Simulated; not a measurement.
Rhombohedral A7 As, treated with RPBE (PAW).

Run with plane-wave cutoff 520 eV, 18×18×18 k mesh, Fermi–Dirac smearing 0.05 eV, scalar-relativistic PAW data made under PBE.

Response to compression and expansion:

Shape and atoms are relaxed at each volume.

```csv
V (Å³/atom),P (GPa),direct gap at Γ (eV),smallest gap on the k mesh (eV),c (Å)
39.222,0.05,2.069,1.647,20.456
40.039,0.03,2.055,1.660,20.876
40.856,0.00,2.041,1.673,21.290
41.673,-0.01,2.029,1.684,21.711
42.490,-0.03,2.017,1.695,22.125
```

The fundamental gap (1.67 eV at the equilibrium volume, on the SCF mesh) lies elsewhere than Γ–Γ.

Note: RPBE, run here without a dispersion term, let the layers drift apart: the relaxation began at 21.5 Å³/atom and ended at 40.9 Å³/atom, in a very shallow minimum. All rows therefore describe nearly isolated layers, and the gaps are theirs. Real bulk arsenic has closely spaced layers and is a semimetal.

Spin–orbit coupling is not included.
